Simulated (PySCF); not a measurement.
Predicted microwave data (PBE0-D3(BJ)/def2-SVP geometry optimisation, gas phase (PySCF 2.14.0)) for one isomer of C5H7Cl:

- Rotational constants: A = 25343, B = 834.3, C = 811.8 MHz
- Dipole components: |μa| = 1.95 D, |μb| = 0.31 D, |μc| = 0.00 D
- Inertial defect: -3.14 u·Å²
- κ: -1.00

Question: Which candidate fits, each taken in the one conformer that was computed?
A. `[CH3:1]/[CH:2]=[CH:3]/[CH:4]=[CH:5]/[Cl:6]` with C2–C3–C4–C5 180°
B. `[Cl:1][C:2]1=[CH:3][CH2:4][CH2:5][CH2:6]1` with C2–C3–C4–C5 -13°, C3–C4–C5–C6 21°, C4–C5–C6–C2 -21°, Cl1–C2–C6–C5 -169° (1-chlorocyclopentene)
C. `ClC=C1CCC1`

Answer: A. It is C/C=C/C=C/Cl, a near-prolate asymmetric top, point group Cs. The candidates at the same level (rigid rotor, commonest isotopes):

```tsv
SMILES	A (MHz)	B (MHz)	C (MHz)	μa (D)	μb (D)	μc (D)	Δ (u·Å²)	point group	rotor
ClC1=CCCC1	7214	1896	1553	1.66	0.11	0.11	-11.22	C1	asymmetric top
C/C=C/C=C/Cl	25343	834.3	811.8	1.95	0.31	0.00	-3.14	Cs	near-prolate asymmetric top
ClC=C1CCC1	8674	1520	1326	1.78	0.49	0.00	-9.58	Cs	near-prolate asymmetric top
```

`ClC=C1CCC1` has B 82 % too high; `ClC1=CCCC1` has B 127 % too high. In the right answer the mirror of this Cs structure is the ab plane, so μc vanishes by symmetry. No structure here is proved a minimum.

Run times: 3 timed runs behind this (PBE0-D3(BJ)/def2-SVP geometry optimisation; inputs of 13 atoms) took 20 to 27 s of wall time each, on one thread of Intel Xeon Platinum 8488C (where recorded). Some hosts were shared with other jobs, which can slow a run.
